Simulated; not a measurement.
Z-matrix (Å, degrees):
```
C
O 1 1.414
H 1 1.097 2 110.9
H 1 1.089 2 106.8 3 -118.8
H 1 1.093 2 111.3 3 121.9
C 2 1.364 1 113.8 3 -58.0
C 6 1.446 2 122.2 1 147.3
F 6 1.385 2 109.2 1 -67.0
C 6 1.457 2 125.3 1 81.8
H 7 1.078 6 147.7 2 68.7
H 9 1.078 6 149.3 2 -74.9
```

Total charge 0; spin multiplicity 1.

Q: List the B3LYP/def2-TZVPP orbital energies in eV. (Estimate.)

A: the program gave: Occupied: -671.08, -520.97, -280.64, -278.03, -277.79, -277.76, -32.69, -28.81, -24.66, -19.37, -16.31, -16.19, -14.94, -14.44, -13.09, -12.63, -11.56, -11.27, -10.45, -9.65, -8.78, -8.16, -7.54. Lowest empty: -0.65, 1.40, 1.73, 2.06, 2.38, 2.92, 3.18, 3.73.

B3LYP here is the variant with VWN-RPA as its local correlation; programs differ in this.
